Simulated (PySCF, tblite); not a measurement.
# C3H4NO2−: a rotation path, then NMR shifts and spin-spin couplings on frames, part 2 of 3

tblite 0.8.0 and PySCF 2.14.0. Atoms count from 0.

## (6) J couplings: image 2, B3LYP/pcJ-1

The job: settings as JSON, then the geometry in Å.

```
{"job": {"kind": "j", "xc": "B3LYP", "basis": "pcJ-1"}, "charge": -1, "multiplicity": 1}
N      1.624000     0.194600     1.117900
C      0.971500     0.062500     0.033000
C     -0.254300    -0.706300    -0.061300
C     -1.507900     0.348500    -0.338300
O     -1.967500     0.261500    -1.472000
O     -1.811300     1.047100     0.616400
H      2.418100     0.833900     1.051100
H      1.261700     0.570800    -0.904900
H     -0.465000    -1.241500     0.862700
H     -0.260400    -1.366600    -0.927300
```

With the program's defaults for keys left out, this is: B3LYP/pcJ-1 indirect spin-spin coupling, non-relativistic, gas phase.

What it wrote:

```text
coarse grid: 8976 points
cycle   1  E = -321.6477015132  dE =  8.917e-01  |g| = 1.191e+00  |ddm| = 2.734e+00
cycle   2  E = -321.1425926079  dE =  5.051e-01  |g| = 2.047e+00  |ddm| = 3.006e+00
cycle   3  E = -321.8983222825  dE = -7.557e-01  |g| = 2.076e-01  |ddm| = 2.168e+00
cycle   4  E = -321.9073061907  dE = -8.984e-03  |g| = 8.837e-02  |ddm| = 2.504e-01
cycle   5  E = -321.9087768765  dE = -1.471e-03  |g| = 4.131e-02  |ddm| = 7.816e-02
cycle   6  E = -321.9090826049  dE = -3.057e-04  |g| = 9.445e-03  |ddm| = 3.481e-02
cycle   7  E = -321.9090968119  dE = -1.421e-05  |g| = 3.852e-03  |ddm| = 8.631e-03
cycle   8  E = -321.9090994993  dE = -2.687e-06  |g| = 1.215e-03  |ddm| = 3.258e-03
final grid: 88520 points
cycle   9  E = -321.9751065707  dE = -1.244e-04  |g| = 7.615e-03  |ddm| = 1.489e-02
cycle  10  E = -321.9750848360  dE =  2.173e-05  |g| = 1.263e-02  |ddm| = 1.632e-02
cycle  11  E = -321.9751167297  dE = -3.189e-05  |g| = 1.456e-03  |ddm| = 1.109e-02
cycle  12  E = -321.9751170237  dE = -2.939e-07  |g| = 8.929e-04  |ddm| = 1.553e-03
cycle  13  E = -321.9751171922  dE = -1.685e-07  |g| = 2.426e-04  |ddm| = 7.172e-04
cycle  14  E = -321.9751172020  dE = -9.798e-09  |g| = 3.579e-05  |ddm| = 1.775e-04
cycle  15  E = -321.9751172021  dE = -1.266e-10  |g| = 2.512e-05  |ddm| = 4.111e-05
converged SCF energy = -321.9751172021

Indirect spin-spin couplings (Hz)
  i      j    bonds     total        FC       PSO       DSO        SD
  0 N    1 C    1     -5.342   -11.770     8.043    -0.052    -1.564
  0 N    2 C    2     -7.832    -8.153     0.433     0.020    -0.133
  0 N    3 C    3     -1.291    -1.059    -0.026     0.007    -0.213
  0 N    4 O    4      0.636     0.525    -0.039    -0.018     0.168
  0 N    5 O    4      0.494     0.304    -0.021    -0.002     0.214
  0 N    6 H    1    -47.109   -44.665    -2.080    -0.223    -0.141
  0 N    7 H    2      3.346     2.069     1.074     0.272    -0.069
  0 N    8 H    3     -3.627    -3.983     0.335    -0.023     0.044
  0 N    9 H    3     -5.132    -5.392     0.046     0.195     0.019
  1 C    2 C    1     55.058    57.939    -3.119     0.238         -
  1 C    3 C    2     -2.306    -2.298    -0.112     0.104         -
  1 C    4 O    3     -0.262    -0.053    -0.227     0.019         -
  1 C    5 O    3     -0.005     0.263    -0.265    -0.003         -
  1 C    6 H    2     -7.795    -4.737    -2.365    -0.694         -
  1 C    7 H    1    146.677   146.061    -0.366     0.983         -
  1 C    8 H    2     -5.948    -5.336    -0.482    -0.129         -
  1 C    9 H    2     -4.213    -3.787    -0.326    -0.100         -
  2 C    3 C    1     25.491    25.731    -0.555     0.315         -
  2 C    4 O    2     -9.809   -10.912     1.095     0.009         -
  2 C    5 O    2     -8.558    -9.637     1.069     0.010         -
  2 C    6 H    3     14.407    14.611     0.425    -0.630         -
  2 C    7 H    2     14.693    15.171    -0.296    -0.181         -
  2 C    8 H    1    138.098   136.239     0.907     0.952         -
  2 C    9 H    1    138.458   136.456     1.052     0.950         -
  3 C    4 O    1     27.386    17.241    10.267    -0.122         -
  3 C    5 O    1     27.202    17.165    10.159    -0.122         -
  3 C    6 H    4     -0.896    -0.881     0.207    -0.221         -
  3 C    7 H    3      1.213     1.149    -0.169     0.233         -
  3 C    8 H    2     -4.062    -4.093    -0.192     0.223         -
  3 C    9 H    2     -6.633    -6.559    -0.308     0.235         -
  4 O    6 H    5     -0.333    -0.348    -0.148     0.163         -
  4 O    8 H    3     -0.332    -0.609     0.039     0.238         -
  4 O    9 H    3     -0.668    -0.812     0.220    -0.075         -
  5 O    8 H    3      0.204     0.119     0.073     0.012         -
  5 O    9 H    3     -0.305    -0.682     0.075     0.302         -
  6 H    7 H    3     17.021    17.788    -0.243    -0.524         -
  6 H    8 H    4     -0.433    -0.180     1.997    -2.250         -
  6 H    9 H    4     -1.099    -0.900     1.850    -2.049         -
  7 H    8 H    3     11.301    11.483     2.684    -2.866         -
  7 H    9 H    3      3.079     3.147     0.113    -0.181         -
  8 H    9 H    2     -5.857    -6.151     2.639    -2.345         -
```

It took 49 s on 1 thread, shared host.

Key values: J(C1,H7) 146.7 Hz, J(C2,H8) 138.3 Hz, J(C1,C2) 55.1 Hz (means over like pairs).

## (7) Shielding tensors: image 4, PBE0/pcSseg-1

The job: settings as JSON, then the geometry in Å.

```
{"job": {"kind": "nmr", "xc": "PBE0", "basis": "pcSseg-1", "pop": false}, "charge": -1, "multiplicity": 1}
N      1.600300     0.102100     1.192600
C      0.995100     0.089000     0.074900
C     -0.219700    -0.669200    -0.160000
C     -1.535100     0.332800    -0.344500
O     -2.420900    -0.191100    -1.012800
O     -1.462400     1.425000     0.197500
H      2.381400     0.759500     1.233700
H      1.314200     0.708500    -0.782700
H     -0.457400    -1.326900     0.675800
H     -0.186600    -1.225100    -1.097000
```

Level: GIAO PBE0/pcSseg-1 NMR shielding, non-relativistic, gas phase.

What it wrote:

```text
coarse grid: 8976 points
cycle   1  E = -321.2907232018  dE =  9.114e-01  |g| = 1.094e+00  |ddm| = 2.871e+00
cycle   2  E = -320.9416818254  dE =  3.490e-01  |g| = 1.765e+00  |ddm| = 2.928e+00
cycle   3  E = -321.5105581365  dE = -5.689e-01  |g| = 1.789e-01  |ddm| = 2.026e+00
cycle   4  E = -321.5175834607  dE = -7.025e-03  |g| = 6.687e-02  |ddm| = 2.119e-01
cycle   5  E = -321.5182968543  dE = -7.134e-04  |g| = 3.877e-02  |ddm| = 6.833e-02
cycle   6  E = -321.5185698461  dE = -2.730e-04  |g| = 6.546e-03  |ddm| = 3.116e-02
cycle   7  E = -321.5185766660  dE = -6.820e-06  |g| = 2.860e-03  |ddm| = 6.363e-03
final grid: 88520 points
cycle   8  E = -321.5726489347  dE = -4.993e-06  |g| = 1.227e-02  |ddm| = 1.901e-02
cycle   9  E = -321.5726025129  dE =  4.642e-05  |g| = 1.989e-02  |ddm| = 2.619e-02
cycle  10  E = -321.5726772212  dE = -7.471e-05  |g| = 1.603e-03  |ddm| = 1.634e-02
cycle  11  E = -321.5726777383  dE = -5.170e-07  |g| = 3.406e-04  |ddm| = 1.489e-03
cycle  12  E = -321.5726777548  dE = -1.651e-08  |g| = 1.746e-04  |ddm| = 3.459e-04
cycle  13  E = -321.5726777606  dE = -5.809e-09  |g| = 3.530e-05  |ddm| = 1.478e-04
cycle  14  E = -321.5726777608  dE = -1.841e-10  |g| = 1.906e-05  |ddm| = 4.085e-05
converged SCF energy = -321.5726777608

GIAO shielding tensors (ppm)
atom      isotropic    diamagn.    paramagn.     s11        s22        s33       span
  0 N      -54.212     320.079    -374.291   -336.201    -36.987    210.553    546.754
  1 C        6.595     252.172    -245.577    -99.201     -8.505    127.491    226.692
  2 C      128.895     252.018    -123.123     88.613    137.083    160.988     72.375
  3 C       24.779     243.183    -218.403    -70.891     42.055    103.173    174.063
  4 O      -11.220     404.540    -415.760   -177.086      6.030    137.395    314.481
  5 O      -14.328     407.309    -421.637   -200.318    -23.778    181.112    381.431
  6 H       22.782      31.527      -8.745     16.693     25.109     26.545      9.851
  7 H       23.412      31.297      -7.885     21.231     23.311     25.694      4.463
  8 H       28.733      31.967      -3.235     27.078     29.176     29.945      2.868
  9 H       29.022      32.520      -3.498     26.652     29.725     30.689      4.037
```

It took 22 s on 1 thread, shared host.

In short: δ C1 180.3, C3 162.1, C2 58.0, N0 321.9, H6 8.93, H7 8.31 ppm.

## (8) Spin-spin couplings: image 4, B3LYP/pcJ-1

Settings changed since step 7:

```diff
@@ -1,2 +1,2 @@
-{"job": {"kind": "nmr", "xc": "PBE0", "basis": "pcSseg-1", "pop": false}, "charge": -1, "multiplicity": 1}
+{"job": {"kind": "j", "xc": "B3LYP", "basis": "pcJ-1"}, "charge": -1, "multiplicity": 1}
 N      1.600300     0.102100     1.192600
```

Level: B3LYP/pcJ-1 indirect spin-spin coupling, non-relativistic, gas phase.

What it wrote:

```text
coarse grid: 8976 points
cycle   1  E = -321.6500944387  dE =  8.869e-01  |g| = 1.189e+00  |ddm| = 2.748e+00
cycle   2  E = -321.0842990702  dE =  5.658e-01  |g| = 2.103e+00  |ddm| = 3.390e+00
cycle   3  E = -321.8955126136  dE = -8.112e-01  |g| = 2.446e-01  |ddm| = 2.540e+00
cycle   4  E = -321.9077741853  dE = -1.226e-02  |g| = 1.157e-01  |ddm| = 3.375e-01
cycle   5  E = -321.9096930530  dE = -1.919e-03  |g| = 6.653e-02  |ddm| = 1.116e-01
cycle   6  E = -321.9104812899  dE = -7.882e-04  |g| = 1.028e-02  |ddm| = 5.194e-02
cycle   7  E = -321.9105002233  dE = -1.893e-05  |g| = 2.744e-03  |ddm| = 8.946e-03
cycle   8  E = -321.9105019575  dE = -1.734e-06  |g| = 5.181e-04  |ddm| = 3.237e-03
final grid: 88520 points
cycle   9  E = -321.9758793231  dE = -1.269e-04  |g| = 6.476e-03  |ddm| = 1.304e-02
cycle  10  E = -321.9758678045  dE =  1.152e-05  |g| = 9.736e-03  |ddm| = 1.276e-02
cycle  11  E = -321.9758862579  dE = -1.845e-05  |g| = 1.219e-03  |ddm| = 8.821e-03
cycle  12  E = -321.9758864351  dE = -1.772e-07  |g| = 7.053e-04  |ddm| = 1.292e-03
cycle  13  E = -321.9758865449  dE = -1.098e-07  |g| = 2.120e-04  |ddm| = 5.836e-04
cycle  14  E = -321.9758865533  dE = -8.370e-09  |g| = 2.482e-05  |ddm| = 1.748e-04
cycle  15  E = -321.9758865534  dE = -9.163e-11  |g| = 1.227e-05  |ddm| = 2.942e-05
converged SCF energy = -321.9758865534

Indirect spin-spin couplings (Hz)
  i      j    bonds     total        FC       PSO       DSO        SD
  0 N    1 C    1     -5.654   -12.138     8.183    -0.052    -1.647
  0 N    2 C    2     -7.596    -7.921     0.376     0.020    -0.071
  0 N    3 C    3     -1.249    -1.068    -0.002     0.009    -0.188
  0 N    4 O    4      0.717     0.556     0.008    -0.018     0.171
  0 N    5 O    4      0.243     0.286    -0.084    -0.003     0.044
  0 N    6 H    1    -47.166   -44.793    -2.025    -0.223    -0.125
  0 N    7 H    2      3.318     2.001     1.109     0.273    -0.065
  0 N    8 H    3     -3.310    -3.650     0.320    -0.020     0.040
  0 N    9 H    3     -5.061    -5.310     0.026     0.195     0.027
  1 C    2 C    1     56.061    58.680    -2.857     0.238         -
  1 C    3 C    2     -1.864    -1.856    -0.094     0.085         -
  1 C    4 O    3     -1.383    -1.083    -0.339     0.039         -
  1 C    5 O    3      0.306     0.194     0.135    -0.023         -
  1 C    6 H    2     -8.192    -5.086    -2.413    -0.694         -
  1 C    7 H    1    146.795   146.240    -0.430     0.985         -
  1 C    8 H    2     -5.090    -4.532    -0.426    -0.132         -
  1 C    9 H    2     -2.237    -1.846    -0.288    -0.103         -
  2 C    3 C    1     25.853    26.088    -0.548     0.314         -
  2 C    4 O    2    -10.020   -11.246     1.219     0.007         -
  2 C    5 O    2     -8.060    -8.893     0.820     0.013         -
  2 C    6 H    3     14.850    15.035     0.443    -0.628         -
  2 C    7 H    2     13.326    13.731    -0.227    -0.179         -
  2 C    8 H    1    137.554   135.585     1.017     0.951         -
  2 C    9 H    1    137.080   134.978     1.155     0.947         -
  3 C    4 O    1     27.226    17.113    10.234    -0.121         -
  3 C    5 O    1     26.863    16.723    10.263    -0.123         -
  3 C    6 H    4     -0.878    -0.829     0.200    -0.249         -
  3 C    7 H    3      0.944     0.941    -0.162     0.165         -
  3 C    8 H    2     -4.821    -4.920    -0.171     0.271         -
  3 C    9 H    2     -6.906    -6.870    -0.294     0.258         -
  4 O    6 H    5     -0.323    -0.364    -0.147     0.189         -
  4 O    8 H    3      0.453     0.250     0.103     0.099         -
  4 O    9 H    3     -0.470    -0.628     0.209    -0.051         -
  5 O    7 H    4     -0.333    -0.240    -0.073    -0.021         -
  5 O    8 H    3      0.535     0.462    -0.075     0.148         -
  5 O    9 H    3     -0.067    -0.415     0.070     0.278         -
  6 H    7 H    3     17.397    18.169    -0.267    -0.505         -
  6 H    8 H    4     -0.619    -0.367     1.993    -2.245         -
  6 H    9 H    4     -0.815    -0.619     1.855    -2.051         -
  7 H    8 H    3     11.383    11.549     2.690    -2.855         -
  7 H    9 H    3      3.110     3.180     0.129    -0.198         -
  8 H    9 H    2    -10.264   -10.603     2.564    -2.225         -
```

Wall time 48 s (1 thread, shared host).

In short: J(C1,H7) 146.8 Hz, J(C2,H8) 137.3 Hz, J(C1,C2) 56.1 Hz (means over like pairs).

## (9) NMR shieldings: image 6, PBE0/pcSseg-1

The job: settings as JSON, then the geometry in Å.

```
{"job": {"kind": "nmr", "xc": "PBE0", "basis": "pcSseg-1", "pop": false}, "charge": -1, "multiplicity": 1}
N      1.583900    -0.012800     1.246000
C      0.987800     0.110300     0.127500
C     -0.191300    -0.648700    -0.237100
C     -1.535300     0.323300    -0.348600
O     -2.571700    -0.327800    -0.289300
O     -1.328700     1.517500    -0.507700
H      2.336000     0.665800     1.383300
H      1.284600     0.860700    -0.623800
H     -0.429800    -1.434400     0.477500
H     -0.126600    -1.049300    -1.250300
```

With the program's defaults for keys left out, this is: GIAO PBE0/pcSseg-1 NMR shielding, non-relativistic, gas phase.

What it wrote:

```text
coarse grid: 8976 points
cycle   1  E = -321.2950221796  dE =  9.107e-01  |g| = 1.091e+00  |ddm| = 2.877e+00
cycle   2  E = -320.9154669964  dE =  3.796e-01  |g| = 1.798e+00  |ddm| = 2.984e+00
cycle   3  E = -321.5108196112  dE = -5.954e-01  |g| = 2.078e-01  |ddm| = 2.136e+00
cycle   4  E = -321.5197799773  dE = -8.960e-03  |g| = 8.904e-02  |ddm| = 2.593e-01
cycle   5  E = -321.5208537324  dE = -1.074e-03  |g| = 5.013e-02  |ddm| = 8.822e-02
cycle   6  E = -321.5213243386  dE = -4.706e-04  |g| = 6.435e-03  |ddm| = 4.115e-02
cycle   7  E = -321.5213322288  dE = -7.890e-06  |g| = 2.099e-03  |ddm| = 6.679e-03
final grid: 88520 points
cycle   8  E = -321.5750248816  dE = -7.603e-06  |g| = 1.203e-02  |ddm| = 1.936e-02
cycle   9  E = -321.5749836176  dE =  4.126e-05  |g| = 1.902e-02  |ddm| = 2.728e-02
cycle  10  E = -321.5750526139  dE = -6.900e-05  |g| = 1.155e-03  |ddm| = 1.677e-02
cycle  11  E = -321.5750528625  dE = -2.487e-07  |g| = 2.753e-04  |ddm| = 9.294e-04
cycle  12  E = -321.5750528702  dE = -7.703e-09  |g| = 1.956e-04  |ddm| = 3.459e-04
cycle  13  E = -321.5750528776  dE = -7.395e-09  |g| = 2.368e-05  |ddm| = 1.603e-04
cycle  14  E = -321.5750528777  dE = -9.436e-11  |g| = 1.089e-05  |ddm| = 3.084e-05
converged SCF energy = -321.5750528777

GIAO shielding tensors (ppm)
atom      isotropic    diamagn.    paramagn.     s11        s22        s33       span
  0 N      -48.053     320.247    -368.300   -328.936    -28.652    213.428    542.364
  1 C        2.220     252.351    -250.131    -98.924    -22.465    128.049    226.973
  2 C      131.860     252.438    -120.578     92.111    138.012    165.458     73.347
  3 C       24.048     242.916    -218.868    -70.980     41.290    101.834    172.814
  4 O      -19.031     404.434    -423.465   -175.907      1.344    117.469    293.376
  5 O       -5.336     407.216    -412.551   -172.302    -10.148    166.442    338.744
  6 H       23.007      31.610      -8.603     17.231     25.241     26.549      9.318
  7 H       23.363      31.495      -8.132     21.177     22.969     25.942      4.765
  8 H       29.207      32.710      -3.503     26.943     29.856     30.822      3.879
  9 H       28.747      31.919      -3.172     27.503     29.053     29.685      2.182
```

It took 22 s on 1 thread, shared host.

In short: δ C1 184.7, C3 162.9, C2 55.1, N0 315.8, H6 8.71, H7 8.35 ppm.

## (10) Indirect couplings: image 6, B3LYP/pcJ-1

Settings changed since step 9:

```diff
@@ -1,2 +1,2 @@
-{"job": {"kind": "nmr", "xc": "PBE0", "basis": "pcSseg-1", "pop": false}, "charge": -1, "multiplicity": 1}
+{"job": {"kind": "j", "xc": "B3LYP", "basis": "pcJ-1"}, "charge": -1, "multiplicity": 1}
 N      1.583900    -0.012800     1.246000
```

Level: B3LYP/pcJ-1 indirect spin-spin coupling, non-relativistic, gas phase.

What it wrote:

```text
coarse grid: 8976 points
cycle   1  E = -321.6544992677  dE =  8.858e-01  |g| = 1.186e+00  |ddm| = 2.754e+00
cycle   2  E = -321.0269793363  dE =  6.275e-01  |g| = 2.159e+00  |ddm| = 3.484e+00
cycle   3  E = -321.8913786801  dE = -8.644e-01  |g| = 2.984e-01  |ddm| = 2.709e+00
cycle   4  E = -321.9093831906  dE = -1.800e-02  |g| = 1.439e-01  |ddm| = 4.087e-01
cycle   5  E = -321.9120482882  dE = -2.665e-03  |g| = 7.902e-02  |ddm| = 1.315e-01
cycle   6  E = -321.9132088452  dE = -1.161e-03  |g| = 1.136e-02  |ddm| = 6.318e-02
cycle   7  E = -321.9132317616  dE = -2.292e-05  |g| = 3.854e-03  |ddm| = 1.161e-02
cycle   8  E = -321.9132347940  dE = -3.032e-06  |g| = 1.550e-03  |ddm| = 4.696e-03
final grid: 88520 points
cycle   9  E = -321.9781971218  dE = -1.290e-04  |g| = 5.849e-03  |ddm| = 1.339e-02
cycle  10  E = -321.9781880346  dE =  9.087e-06  |g| = 8.427e-03  |ddm| = 1.071e-02
cycle  11  E = -321.9782028509  dE = -1.482e-05  |g| = 1.457e-03  |ddm| = 7.423e-03
cycle  12  E = -321.9782031124  dE = -2.615e-07  |g| = 7.721e-04  |ddm| = 1.512e-03
cycle  13  E = -321.9782032261  dE = -1.137e-07  |g| = 2.229e-04  |ddm| = 7.494e-04
cycle  14  E = -321.9782032354  dE = -9.268e-09  |g| = 3.204e-05  |ddm| = 1.780e-04
cycle  15  E = -321.9782032355  dE = -1.171e-10  |g| = 2.073e-05  |ddm| = 4.025e-05
converged SCF energy = -321.9782032355

Indirect spin-spin couplings (Hz)
  i      j    bonds     total        FC       PSO       DSO        SD
  0 N    1 C    1     -5.337   -12.029     8.265    -0.051    -1.522
  0 N    2 C    2     -9.506    -9.803     0.371     0.020    -0.094
  0 N    3 C    3     -1.322    -1.162    -0.020     0.007    -0.147
  0 N    4 O    4      0.618     0.337     0.135    -0.014     0.160
  0 N    6 H    1    -47.264   -44.803    -2.107    -0.222    -0.131
  0 N    7 H    2      3.156     1.940     1.039     0.271    -0.095
  0 N    8 H    3     -2.775    -3.098     0.299    -0.014     0.039
  0 N    9 H    3     -4.960    -5.230     0.050     0.196     0.023
  1 C    2 C    1     57.320    60.009    -2.927     0.239         -
  1 C    3 C    2     -2.061    -2.020    -0.125     0.084         -
  1 C    4 O    3     -1.195    -0.954    -0.283     0.042         -
  1 C    5 O    3      0.106    -0.164     0.295    -0.025         -
  1 C    6 H    2     -8.054    -4.897    -2.477    -0.680         -
  1 C    7 H    1    149.907   149.418    -0.505     0.993         -
  1 C    8 H    2     -2.963    -2.418    -0.396    -0.149         -
  1 C    9 H    2     -3.720    -3.278    -0.341    -0.101         -
  2 C    3 C    1     25.680    25.878    -0.512     0.314         -
  2 C    4 O    2     -9.699   -10.880     1.175     0.006         -
  2 C    5 O    2     -7.099    -7.981     0.868     0.014         -
  2 C    6 H    3     15.499    15.680     0.444    -0.625         -
  2 C    7 H    2     10.160    10.518    -0.187    -0.171         -
  2 C    8 H    1    143.617   141.857     0.802     0.958         -
  2 C    9 H    1    131.994   129.599     1.444     0.950         -
  3 C    4 O    1     27.224    17.096    10.248    -0.120         -
  3 C    5 O    1     26.985    16.837    10.271    -0.123         -
  3 C    6 H    4     -0.828    -0.798     0.199    -0.229         -
  3 C    7 H    3      0.818     0.923    -0.212     0.106         -
  3 C    8 H    2     -4.348    -4.329    -0.238     0.219         -
  3 C    9 H    2     -8.025    -8.133    -0.229     0.337         -
  4 O    6 H    5     -0.234    -0.210    -0.206     0.181         -
  4 O    8 H    3     -0.186    -0.333     0.179    -0.032         -
  4 O    9 H    3      0.542     0.335     0.134     0.073         -
  5 O    6 H    5     -0.176    -0.238    -0.021     0.084         -
  5 O    7 H    4     -0.509    -0.576     0.197    -0.131         -
  5 O    8 H    3      0.065    -0.181    -0.028     0.273         -
  5 O    9 H    3      0.376     0.254    -0.030     0.153         -
  6 H    7 H    3     18.138    18.880    -0.286    -0.456         -
  6 H    8 H    4     -0.772    -0.523     1.982    -2.231         -
  6 H    9 H    4     -1.267    -1.065     1.843    -2.045         -
  7 H    8 H    3     11.636    11.790     2.693    -2.847         -
  7 H    9 H    3      3.381     3.418     0.117    -0.155         -
  8 H    9 H    2    -10.516   -10.874     2.574    -2.216         -
```

Wall time 50 s (1 thread, shared host).

Key values: J(C1,H7) 149.9 Hz, J(C2,H8) 137.8 Hz, J(C1,C2) 57.3 Hz (means over like pairs).

(Continued in part 3 of 3.)
